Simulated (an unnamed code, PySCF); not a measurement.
Pair of molecules: HF (SMILES F) (first 2 atoms) with HF (SMILES F); geometry from B3LYP-D3(BJ)/def2-TZVP, rigid monomers moved along the line of their centres of mass till F1···H4 is 2.07 Å.
(charge 0, multiplicity 1):
```csv
atom,x (Å),y (Å),z (Å)
F,-0.0019,-0.0457,0.2412
H,-0.5306,-0.7020,-0.1468
F,-0.1528,-0.3609,3.2068
H,-0.0077,-0.1391,2.3135
```

Monomers are frozen at their geometry in the pair; levels with a basis set take the counterpoise correction.

Cores are frozen in the correlated methods. CBS(a, b) extrapolates the correlation energy as X⁻³ and adds the Hartree–Fock energy of set b.

Programs: unnamed code; PySCF for the dispersion terms. Each number belongs to the level named beside it.

PBE/def2-TZVPPD gives -179.4 meV for the interaction energy.

Task: Predict the shift from PBE, with its sign, for: PBE-D3(BJ)/def2-TZVPPD, r2SCAN/def2-TZVPPD, B3LYP/def2-TZVPPD, wB97M-V/def2-TZVPPD, MP2/CBS(aug-cc-pVTZ, aug-cc-pVQZ), CCSD(T)/CBS(aug-cc-pVTZ, aug-cc-pVQZ).

Result: PBE-D3(BJ)/def2-TZVPPD -9.1; r2SCAN/def2-TZVPPD -10.0; B3LYP/def2-TZVPPD 9.3; wB97M-V/def2-TZVPPD -0.5; MP2/CBS(aug-cc-pVTZ, aug-cc-pVQZ) 2.3; CCSD(T)/CBS(aug-cc-pVTZ, aug-cc-pVQZ) -1.7 meV. 2 of 6 lie above PBE; the widest gap is to r2SCAN/def2-TZVPPD.
